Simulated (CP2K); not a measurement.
# CH6OSi (SMILES C[SiH2]O) at AM1

What is the vertical electron affinity of CH6OSi at AM1? 

Program for the calculation: CP2K 2026.2.

3 further runs of the same task are left out: 1 that didn't finish, 2 set aside as unsound or not needed.

## 1. The molecule

CH6OSi: 9 atoms, total charge 0, spin state singlet. As SMILES, `C[SiH2]O`. Geometry: relaxed at GFN2-xTB. This is one conformer, not always the lowest.

Bond lengths: C1–Si2 1.898 Å, Si2–O3 1.629 Å, C1–H4 1.085 Å, C1–H5 1.088 Å, C1–H6 1.087 Å, Si2–H7 1.457 Å, Si2–H8 1.468 Å, O3–H9 0.953 Å. Some angles: C1–Si2–O3 111.7°, C1–Si2–H7 112.3°, C1–Si2–H8 108.7°, O3–Si2–H7 101.1°, O3–Si2–H8 110.0°, Si2–C1–H4 111.2°, Si2–C1–H5 111.4°, Si2–C1–H6 112.0°, Si2–O3–H9 122.3°, H7–Si2–H8 112.9°.

## 2. The energy at AM1

molecule.pdb reads:

```
HETATM    1 C    MOL A   1      -0.797   0.632  -0.583  1.00  0.00           C
HETATM    2 Si   MOL A   1       0.489  -0.643  -0.014  1.00  0.00          SI
HETATM    3 O    MOL A   1       1.285  -0.143   1.316  1.00  0.00           O
HETATM    4 H    MOL A   1      -1.262   0.330  -1.516  1.00  0.00           H
HETATM    5 H    MOL A   1      -0.343   1.607  -0.746  1.00  0.00           H
HETATM    6 H    MOL A   1      -1.592   0.761   0.147  1.00  0.00           H
HETATM    7 H    MOL A   1       1.586  -0.784  -0.962  1.00  0.00           H
HETATM    8 H    MOL A   1      -0.196  -1.912   0.258  1.00  0.00           H
HETATM    9 H    MOL A   1       0.831   0.154   2.099  1.00  0.00           H
END
```

calc.inp reads:

```
&GLOBAL
  PROJECT calc
  RUN_TYPE ENERGY
  PRINT_LEVEL MEDIUM
&END GLOBAL

&FORCE_EVAL
  METHOD Quickstep
  &DFT
    CHARGE 0
    MULTIPLICITY 1
    &QS
      METHOD AM1
      EPS_DEFAULT 1.0E-10
      &SE
        &COULOMB
          CUTOFF [angstrom] 50
          RC_RANGE [angstrom] 0
        &END COULOMB
        &EXCHANGE
          CUTOFF [angstrom] 50
          RC_RANGE [angstrom] 0
        &END EXCHANGE
      &END SE
    &END QS
    &POISSON
      PERIODIC NONE
      POISSON_SOLVER ANALYTIC
    &END POISSON
    &SCF
      SCF_GUESS ATOMIC
      EPS_SCF 1.0E-07
      MAX_SCF 150
      ADDED_MOS 2
      &DIAGONALIZATION
        ALGORITHM STANDARD
      &END DIAGONALIZATION
      &MIXING
        METHOD DIRECT_P_MIXING
        ALPHA 0.4
      &END MIXING
    &END SCF
    &PRINT
      &MOMENTS
        PERIODIC F
        REFERENCE COM
        MAX_MOMENT 1
      &END MOMENTS
      &MO ON
        ENERGIES T
        OCCUPATION_NUMBERS T
        NDIGITS 6
        &EACH
          QS_SCF 0
        &END EACH
        ADD_LAST NUMERIC
      &END MO
      &HIRSHFELD OFF
      &END HIRSHFELD
    &END PRINT
  &END DFT
  &SUBSYS
    &CELL
      ABC [angstrom] 15.2 15.5 15.6
      PERIODIC NONE
    &END CELL
    &TOPOLOGY
      COORD_FILE_NAME molecule.pdb
      COORD_FILE_FORMAT PDB
      CONN_FILE_FORMAT OFF
      &CENTER_COORDINATES
      &END CENTER_COORDINATES
    &END TOPOLOGY
  &END SUBSYS
&END FORCE_EVAL
```

Started as:

```sh
$ OMP_NUM_THREADS=1 cp2k.psmp calc.inp > calc.out
```

The program printed:

```text
CP2K| version string:                                       CP2K version 2026.2
[...]
 GLOBAL| Method name                                                        CP2K
[...]
 GLOBAL| Run type                                                         ENERGY
[...]
                             - Atoms:                                          9
[...]
                             - Spherical basis functions:                     18
[...]
 Number of electrons:                                                         20
[...]
     1 P_Mix/Diag. 0.40E+00    0.0     0.78426043       -17.8073587001 -1.78E+01
[...]
    21 DIIS/Diag.  0.44E-07    0.0     0.00000003       -22.6232930756 -5.68E-14
  *** SCF run converged in    21 steps ***
  Core-core repulsion energy [eV]:                            992.61790549271689
  Core Hamiltonian energy [eV]:                              -983.12013685246279
  Two-electron integral energy [eV]:                        -1250.21776124152711
  Electronic energy [eV]:                                   -1608.22901747322635
  Total energy [eV]:                                         -615.61111198050946
  Atomic reference energy [eV]:                               612.54520483264776
  Heat of formation [kcal/mol]:                               -70.70150403309142
[...]
 SE_DIPOLE| Moment [Debye]          1.45534901      -0.30743956      -0.14583772
 SE_DIPOLE| Derivative [a.u.]       0.00000000       0.00000000       0.00000000
 ENERGY| Total FORCE_EVAL ( QS ) energy [hartree]            -22.623293075636226
[...]
```

Run time: 0.93 s. Hardware: 1 thread of Intel Xeon 6975P-C (Granite Rapids), shared host; peak memory 0.18 GiB.

## 3. The doublet anion, same level

molecule.pdb is that of step 2.

mol.inp reads:

```
&GLOBAL
  PROJECT mol
  RUN_TYPE ENERGY
  PRINT_LEVEL MEDIUM
&END GLOBAL

&FORCE_EVAL
  METHOD QUICKSTEP
  &DFT
    CHARGE -1
    MULTIPLICITY 2
    UKS T
    &QS
      METHOD AM1
      EPS_DEFAULT 1.0E-10
      &SE
        &COULOMB
          CUTOFF [angstrom] 50
          RC_RANGE [angstrom] 0
        &END COULOMB
        &EXCHANGE
          CUTOFF [angstrom] 50
          RC_RANGE [angstrom] 0
        &END EXCHANGE
      &END SE
    &END QS
    &POISSON
      PERIODIC NONE
      POISSON_SOLVER ANALYTIC
    &END POISSON
    &SCF
      SCF_GUESS ATOMIC
      EPS_SCF 1.0E-07
      MAX_SCF 30
      &OT
        MINIMIZER CG
        PRECONDITIONER FULL_ALL
      &END OT
      &OUTER_SCF
        EPS_SCF 1.0E-07
        MAX_SCF 8
      &END OUTER_SCF
    &END SCF
    &PRINT
      &MOMENTS
        PERIODIC F
        REFERENCE COM
        MAX_MOMENT 1
      &END MOMENTS
      &MO_CUBES
        NLUMO 5
        NHOMO -1
        WRITE_CUBE F
      &END MO_CUBES
      &HIRSHFELD OFF
      &END HIRSHFELD
    &END PRINT
  &END DFT
  &SUBSYS
    &CELL
      ABC 15.2 15.5 15.6
      PERIODIC NONE
    &END CELL
    &TOPOLOGY
      COORD_FILE_NAME molecule.pdb
      COORD_FILE_FORMAT PDB
      CONN_FILE_FORMAT OFF
      &CENTER_COORDINATES
      &END CENTER_COORDINATES
    &END TOPOLOGY
  &END SUBSYS
&END FORCE_EVAL
```

Started as:

```sh
$ OMP_NUM_THREADS=1 cp2k.psmp mol.inp > mol.out
```

The program printed:

```text
CP2K| version string:                                       CP2K version 2026.2
[...]
 GLOBAL| Method name                                                        CP2K
[...]
 GLOBAL| Run type                                                         ENERGY
[...]
                             - Atoms:                                          9
[...]
                             - Spherical basis functions:                     18
[...]
 Number of electrons:                                                         11
[...]
     1 OT CG       0.15E+00    0.0     0.20748411       -18.9752623534 -1.90E+01
[...]
    29 OT CG       0.14E+01    0.0     0.00000009       -22.5818355361 -3.28E-12
  *** SCF run converged in    29 steps ***
  Core-core repulsion energy [eV]:                            992.61790549271689
  Core Hamiltonian energy [eV]:                             -1002.03720868193318
  Two-electron integral energy [eV]:                        -1210.12738353686723
  Electronic energy [eV]:                                   -1607.10090045036691
  Total energy [eV]:                                         -614.48299495765002
  Atomic reference energy [eV]:                               612.54520483264776
  Heat of formation [kcal/mol]:                               -44.68650540629771
[...]
 SE_DIPOLE| Moment [Debye]          1.42047448      -1.39695538      -0.42336368
 SE_DIPOLE| Derivative [a.u.]       0.00000000       0.00000000       0.00000000
 *** WARNING in qs_scf_post_se.F:140 :: Printing of MO cube files not ***
 *** implemented for Semi-Empirical method.                           ***
 ENERGY| Total FORCE_EVAL ( QS ) energy [hartree]            -22.581835536070937
[...]
```

Run time: 1.8 s. Hardware: 1 thread of Intel Xeon 6975P-C (Granite Rapids), shared host; peak memory 0.18 GiB.

## 4. Results

Level: AM1.

| quantity | value |
| --- | --- |
| singlet CH6OSi: total energy | -22.62329 Eh |
| singlet CH6OSi: dipole moment | 1.49 D |
| singlet CH6OSi: HOMO energy | -10.87 eV |
| singlet CH6OSi: LUMO energy | 1.35 eV |
| singlet CH6OSi: HOMO–LUMO gap | 12.22 eV |
| singlet CH6OSi: heat of formation | -70.7 kcal/mol |
| doublet anion: total energy | -22.58184 Eh |
| doublet anion: heat of formation | -44.7 kcal/mol |
| vertical electron affinity (to the doublet anion) | -1.128 eV |

In words: The anion lies 1.13 eV (26 kcal/mol) above the neutral: the electron isn't bound at this level.
